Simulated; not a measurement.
# A basis-limit estimate, worked out

An elementary step of C3H4O2, singlet (C₃H₄O₂ (C=CC(=O)O) → C₃H₄O₂ (C=CC(=O)O); bonds formed: H1–O6; bonds broken: H1–O2). “Start” is the structure reached by relaxing down from the saddle towards the reactants; PBE0-D4/def2-TZVP structures. The saddle:

H1  (-0.402, -2.206, 0.713)
O2  (-1.179, -1.280, 1.169)
C3  (-0.325, -0.749, 0.394)
C4  (-0.267, 0.677, 0.095)
C5  (0.651, 1.166, -0.729)
O6  (0.456, -1.638, -0.072)
H7  (-1.010, 1.296, 0.582)
H8  (1.377, 0.510, -1.196)
H9  (0.699, 2.225, -0.956)
(Å)

Basis: def2-TZVPP and def2-QZVPP; cores frozen in the correlated methods.

Energies in eV:

| quantity | saddle | start |
| --- | --- | --- |
| Hartree–Fock, triple zeta (X = 3) | -7229.91062 | -7231.96375 |
| Hartree–Fock, quadruple zeta (X = 4) | -7230.22494 | -7232.28378 |
| MP2 correlation, X = 3 | -26.11495 | -25.49636 |
| MP2 correlation, X = 4 | -27.98776 | -27.36536 |
| CCSD(T) correlation, X = 3 | -27.69906 | -27.15923 |

**Question.** Work out the barrier at the basis limit: extrapolate Hartree–Fock as E(X) = E∞ + A exp(−7.88 √X) and the MP2 correlation as E(X) = E∞ + B X^−2.97 (the exponents that Neese and Valeev fitted for def2-TZVPP and QZVPP), then add CCSD(T) − MP2 in triple zeta.

**Answer.** Each step is linear, so take the differences first (saddle − start): Hartree–Fock 2.05313 (X = 3) and 2.05884 (X = 4); MP2 correlation -0.61859 and -0.62240; CCSD(T) correlation -0.53983.
Two points give E∞ = E(4) + w [E(4) − E(3)], with w = 1/(exp(7.88 (2 − √3)) − 1) = 0.1377 for Hartree–Fock and w = 1/((4/3)^2.97 − 1) = 0.7407 for the correlation.
Hartree–Fock: 2.05884 + 0.1377 × 0.00571 = 2.0596 eV.
MP2 correlation: -0.62240 + 0.7407 × (-0.00381) = -0.6252 eV.
CCSD(T) − MP2: -0.53983 − (-0.61859) = 0.0788 eV.
Sum: 2.0596 + (-0.6252) + 0.0788 = 1.5132 eV, or 34.90 kcal/mol. Plain CCSD(T) in triple zeta gives 1.5133 eV, so the larger basis shifts the result by -0.0001 eV.

T1 diagnostic: at most 0.020. The restricted Hartree–Fock reference is unstable towards an unrestricted one at one or more of these structures.

For scale, one of the runs: CCSD(T)/def2-TZVPP, 211 basis functions, launched by `dft run in.yaml --threads 4 --pin off --events-out ev --progress --plain --max-ram 9574MiB`. Time: 61 s of wall clock on 4 CPU threads of an Arm Neoverse V2; the host was shared. Peak host memory: 3.2 GiB.
